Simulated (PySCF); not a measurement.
Property card for `CCCF` (C3H7F)

Compound: C3H7F.
Atom-mapped SMILES: `[CH3:1][CH2:2][CH2:3][F:4]` (hydrogens: H5, H6, H7 on C1; H8, H9 on C2; H10, H11 on C3)

Cartesian coordinates in Å at the GFN2-xTB level; atoms count from 1:
```xyz
11
C3H7F angstrom
C     -1.2306    0.0018    0.4400
C     -0.0145   -0.5316   -0.3054
C      1.1643    0.4215   -0.1754
F      2.2554   -0.0688   -0.8535
H     -1.0100    0.1198    1.4984
H     -2.0662   -0.6852    0.3381
H     -1.5294    0.9691    0.0428
H      0.2742   -1.5059    0.0939
H     -0.2484   -0.6601   -1.3640
H      1.4717    0.5408    0.8691
H      0.9389    1.4013   -0.6100
```

GFN2-xTB geometry:

| Quantity | Value |
| --- | --- |
| Point group of the GFN2-xTB geometry | Cs |
| Rotational constants A, B, C of the GFN2-xTB geometry | 27.249, 3.778, 3.539 GHz |

PBE0/pcSseg-1 ground state and GIAO shieldings, non-relativistic (PySCF):

| Quantity | Value |
| --- | --- |
| Dipole moment | 1.93 D |
| HOMO energy | -9.18 eV |
| LUMO energy | 1.45 eV |
| HOMO–LUMO gap | 10.63 eV |
| Lowest Hirshfeld atomic charge | -0.13 e on F4 |
| Highest Hirshfeld atomic charge | +0.05 e on H6 |
| 13C chemical shifts (computed TMS as zero) by class | 88.9 (C3), 28.1 (C2), 9.6 (C1) ppm |
| 1H chemical shifts (computed TMS as zero) by class | 4.63 (H10/H11), 1.84 (H8/H9), 0.86 (H5/H6/H7) ppm |
| Isotropic shieldings of nuclei other than C and H, by class | 413 (F4) ppm |
| Mayer bond orders between heavy atoms | C1–C2 1.04, C2–C3 1.04, C3–F4 0.89 |

**B3LYP/pcJ-1 indirect spin-spin coupling, non-relativistic, gas phase; spin–dipole term left out for some pairs (PySCF)**

| Item | Value |
| --- | --- |
| Largest of the computed one-bond spin–spin couplings (means over like bonds) | 19F–13C -224.1 (F4–C3), 13C–1H +152.2 (C3–H10 and 1 like it), 13C–1H +135.6 (C2–H8 and 1 like it), 13C–1H +132.3 (C1–H5 and 2 like it), 13C–13C +38.0 (C2–C3), 13C–13C +33.0 (C1–C2) Hz |

Monoisotopic mass (most abundant isotopes): 62.0532 u.

A dipole of 1.93 D is allowed in Cs, and pure rotational transitions are dipole-allowed. With B = h/(8π²I), that is 505.379 GHz u Å² over I, the principal moments of inertia are 18.5, 133.8 and 142.8 u Å² (most abundant isotopes). The dipole matches unit charges of opposite sign 0.40 Å apart (1 e·Å = 4.8032 D). The rotational constants make it an asymmetric top with κ = (2B − A − C)/(A − C) = -0.98, nearer the prolate limit (−1).

 NMR classes are plain means over equivalent atoms (diastereotopic ones count apart unless rotation or inversion swaps them), as if these changed places fast; in this geometry the members of some classes differ.

For the NMR shielding job (PBE0/pcSseg-1), time: 5.9 s of wall time. Hardware: Arm Neoverse V1, one thread, on a shared host.

One conformer stands for the species.
